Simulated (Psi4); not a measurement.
# M06-L/def2-TZVPP run of BHF2 (SMILES FBF)

What is the vertical ionisation energy of BHF2 at M06-L/def2-TZVPP? 

Program for the calculation: Psi4 1.11.

2 further runs of the same task are left out: 2 set aside as unsound or not needed.

## 1. The molecule

BHF2: 4 atoms, total charge 0, spin state singlet. SMILES: `FBF`. Geometry: relaxed at PBE0-D4/def2-TZVP.

Bond lengths: F1–B2 1.313 Å, B2–F3 1.313 Å, B2–H4 1.191 Å. Angles: F1–B2–F3 118.1°, F1–B2–H4 121.0°, F3–B2–H4 121.0°.

## 2. The energy at M06-L/def2-TZVPP

run.py

```python
import psi4

psi4.set_memory(1600000000)
psi4.set_num_threads(1)
psi4.core.set_output_file('psi4.out', False)

m = psi4.geometry("""
F      1.154300     0.456900    -0.361900
B     -0.001900    -0.031000     0.025200
F     -1.095400     0.528700    -0.438900
H     -0.057000    -0.954600     0.775600
units angstrom
symmetry c1
""")

psi4.set_options({
    'reference': 'rks',
    'puream': True,
    'e_convergence': 1e-09,
    'd_convergence': 1e-08,
    'scf_type': 'pk',
    'dft_radial_points': 99,
    'dft_spherical_points': 590,
})

E, wfn = psi4.energy('m06-l/def2-TZVPP', return_wfn=True)
psi4.oeprop(wfn, 'QUADRUPOLE', 'LOWDIN_CHARGES', 'DIPOLE', title='M06-L')
print(f'total energy {E:.8f} hartree = {E * 27.211386:.5f} eV')
```

Command:

```
$ python run.py
```

psi4.out:

```text
[...]
  Running in c1 symmetry.
[...]
  Nuclear repulsion =   61.888554759542060
[...]
  Multiplicity = 1
[...]
  Nalpha       = 12
  Nbeta        = 12
[...]
    Number of basis functions: 107
[...]
   @RKS iter   1:  -225.23007968268337   -4.75129e-01   4.90170e-03 DIIS/ADIIS
[...]
   @RKS iter  11:  -225.31142294502493   -1.22213e-12   3.09072e-09 DIIS
[...]
    Orbital Energies [Eh]
    ---------------------
    Doubly Occupied:
       1A    -24.522946     2A    -24.522911     3A     -6.750331
       4A     -1.228084     5A     -1.202027     6A     -0.548986
       7A     -0.500547     8A     -0.472984     9A     -0.454314
      10A     -0.404222    11A     -0.385110    12A     -0.345504
[...]
  @RKS Final Energy:  -225.31142294502493
   => Energetics <=
    Nuclear Repulsion Energy =             61.8885547595420604
    One-Electron Energy =                -435.3412256656120576
    Two-Electron Energy =                 173.5705356426812500
    DFT Exchange-Correlation Energy =     -25.4292876816361790
    Empirical Dispersion Energy =           0.0000000000000000
    VV10 Nonlocal Energy =                  0.0000000000000000
    Total Energy =                       -225.3114229450249297
[...]
 Multipole Moments:
 ------------------------------------------------------------------------------------
     Multipole            Electronic (a.u.)      Nuclear  (a.u.)        Total (a.u.)
 ------------------------------------------------------------------------------------
 L = 1.  Multiply by 2.5417464519 to convert [e a0] to [Debye]
 Dipole X            :          0.0547085           -0.0675938           -0.0128853
 Dipole Y            :          0.9203534           -1.1322755           -0.2119221
 Dipole Z            :         -0.7477492            0.9199550            0.1722057
 Magnitude           :                                                    0.2733712
 L = 2.  Multiply by 1.3450342976 to convert [e a0^2] to [Debye ang]
 Quadrupole XX       :        -94.6891134           81.3672549          -13.3218584
 Quadrupole XY       :          2.0421514           -1.9996459            0.0425055
[...]
```

The script printed:

```text
total energy -225.31142295 hartree = -6131.03610 eV
```

Wall time 15 s (1 thread of AMD EPYC 9R45 (Zen 5), shared host); peak memory 0.6 GiB.

## 3. The doublet cation: energy and gradient at UM06-L/def2-TZVPP

job.json

```json
{
 "schema_name": "qcschema_input",
 "schema_version": 1,
 "molecule": {
  "schema_name": "qcschema_molecule",
  "schema_version": 2,
  "symbols": ["F", "B", "F", "H"],
  "geometry": [2.18131087, 0.86341587, -0.68389188, -0.00359048, -0.05858151, 0.0476211, -2.070006, 0.9990982, -0.8294008, -0.10771439, -1.80393256, 1.46567158],
  "molecular_charge": 1,
  "molecular_multiplicity": 2,
  "fix_symmetry": "c1",
  "fix_com": true,
  "fix_orientation": true
 },
 "driver": "gradient",
 "model": {
  "method": "m06-l",
  "basis": "def2-TZVPP"
 },
 "keywords": {
  "reference": "uks",
  "puream": true,
  "e_convergence": 1e-09,
  "d_convergence": 1e-08,
  "scf_type": "pk",
  "dft_radial_points": 99,
  "dft_spherical_points": 590,
  "maxiter": 200,
  "scf_properties": ["LOWDIN_CHARGES", "MULLIKEN_CHARGES", "DIPOLE"]
 }
}
```

Command:

```
$ psi4 --qcschema job.json -n 1 --memory 1600MB
```

stdout:

```text
[...]
  Running in c1 symmetry.
[...]
  Nuclear repulsion =   61.888554693034997
[...]
  Multiplicity = 2
[...]
  Nalpha       = 12
  Nbeta        = 11
[...]
    Number of basis functions: 107
[...]
   @UKS iter   1:  -224.78647273784566   -3.15216e-02   2.76688e-03 ADIIS/DIIS
[...]
   @UKS iter  13:  -224.80984854162679   -1.16529e-12   6.28757e-09 DIIS
[...]
   @S^2 Observed:                7.546701910E-01
[...]
    Orbital Energies [Eh]
    ---------------------
    Alpha Occupied:
       1A    -24.886277     2A    -24.886255     3A     -7.114409
       4A     -1.573719     5A     -1.549005     6A     -0.891314
       7A     -0.842668     8A     -0.833565     9A     -0.779992
      10A     -0.732765    11A     -0.728549    12A     -0.727027
    Alpha Virtual:
      13A     -0.348100    14A     -0.201764    15A     -0.164457
      16A     -0.158816    17A     -0.086055    18A     -0.068839
      19A     -0.006582    20A      0.017520    21A      0.116116
      22A      0.122303    23A      0.214041    24A      0.218526
      25A      0.241068    26A      0.342243    27A      0.350293
[...]
  @UKS Final Energy:  -224.80984854162679
   => Energetics <=
    Nuclear Repulsion Energy =             61.8885546930349975
    One-Electron Energy =                -427.1202720776196315
    Two-Electron Energy =                 165.4389278966589529
    DFT Exchange-Correlation Energy =     -25.0170590537011321
    Empirical Dispersion Energy =           0.0000000000000000
    VV10 Nonlocal Energy =                  0.0000000000000000
    Total Energy =                       -224.8098485416267920
[...]
 Multipole Moments:
 ------------------------------------------------------------------------------------
     Multipole            Electronic (a.u.)      Nuclear  (a.u.)        Total (a.u.)
 ------------------------------------------------------------------------------------
 L = 1.  Multiply by 2.5417464519 to convert [e a0] to [Debye]
 Dipole X            :         -0.8969539            0.8760770           -0.0208769
 Dipole Y            :        -15.0156892           14.6657865           -0.3499027
 Dipole Z            :         12.2001770          -11.9158570            0.2843199
 Magnitude           :                                                    0.4513375
[...]
  Mulliken Charges: (a.u.)
   Center  Symbol    Alpha    Beta     Spin     Total
       1     F     4.63536  4.35026  0.28510  0.01438
       2     B     2.17046  2.10823  0.06223  0.72131
       3     F     4.63526  4.35037  0.28489  0.01436
       4     H     0.55892  0.19113  0.36779  0.24995
   Total alpha = 12.00000, Total beta = 11.00000, Total charge =  1.00000
  Lowdin Charges: (a.u.)
   Center  Symbol    Alpha    Beta     Spin     Total
       1     F     4.35063  4.08989  0.26074  0.55948
       2     B     2.75997  2.55534  0.20463 -0.31532
[...]
  -Total Gradient:
     Atom            X                  Y                   Z
    ------   -----------------  -----------------  -----------------
       1        0.005519821422     0.029070943644    -0.023589983334
       2       -0.005532533865    -0.091973758382     0.074730228031
       3       -0.001987525651     0.029288282404    -0.023828837451
       4        0.002002850895     0.033651490713    -0.027341452222
[...]
```

The result, in JSON:

```text
{
 "driver": "gradient",
 "model": {
  "method": "m06-l",
  "basis": "def2-TZVPP"
 },
 "success": true,
 "return_result": [0.005519821421829496, 0.029070943643885017, -0.023589983333897696, -0.005532533865035862, -0.09197375838186927, 0.07473022803101059, -0.0019875256511309725, 0.029288282404431154, -0.02382883745068129, 0.002002850894958155, 0.033651490713117016, -0.027341452222381032],
 "properties": {
  "calcinfo_nbasis": 107,
  "calcinfo_nmo": 107,
  "calcinfo_nalpha": 12,
  "calcinfo_nbeta": 11,
  "calcinfo_natom": 4,
  "nuclear_repulsion_energy": 61.888554693035,
  "return_energy": -224.8098485416268,
  "return_gradient": [0.005519821421829496, 0.029070943643885017, -0.023589983333897696, -0.005532533865035862, -0.09197375838186927, 0.07473022803101059, -0.0019875256511309725, 0.029288282404431154, -0.02382883745068129, 0.002002850894958155, 0.033651490713117016, -0.027341452222381032],
  "scf_one_electron_energy": -427.12027207761963,
  "scf_two_electron_energy": 165.43892789665895,
  "scf_xc_energy": -25.017059053701132,
  "scf_dipole_moment": [-0.020876887943198308, -0.3499026723747747, 0.2843199218921786],
  "scf_total_energy": -224.8098485416268,
  "scf_total_gradient": [0.005519821421829496, 0.029070943643885017, -0.023589983333897696, -0.005532533865035862, -0.09197375838186927, 0.07473022803101059, -0.0019875256511309725, 0.029288282404431154, -0.02382883745068129, 0.002002850894958155, 0.033651490713117016, -0.027341452222381032],
  "scf_iterations": 13
 }
}
```

Run time: 32 s. Hardware: 1 thread of AMD EPYC 9R45 (Zen 5), shared host; peak memory 0.61 GiB.

## 4. Outcome

Level: M06-L/def2-TZVPP.

```
                                          quantity          value
                        singlet BHF2: total energy  -225.31142 Eh
                       singlet BHF2: dipole moment         0.69 D
                         singlet BHF2: HOMO energy       -9.40 eV
                         singlet BHF2: LUMO energy       -0.85 eV
                       singlet BHF2: HOMO–LUMO gap        8.55 eV
                      doublet cation: total energy  -224.80985 Eh
doublet cation: HOMO energy (highest over α and β)      -18.90 eV
 doublet cation: LUMO energy (lowest over α and β)      -17.84 eV
                              doublet cation: ⟨S²⟩          0.755
          doublet cation: largest force on an atom     6.100 eV/Å
vertical ionisation energy (to the doublet cation)      13.649 eV
```

Removing an electron at fixed nuclei costs 13.65 eV (1317 kJ/mol). The negative HOMO energy of the first species, 9.40 eV, lies 4.25 eV below that difference. Mulliken charges (doublet cation) run from +0.01 on F3 to +0.72 on B2.
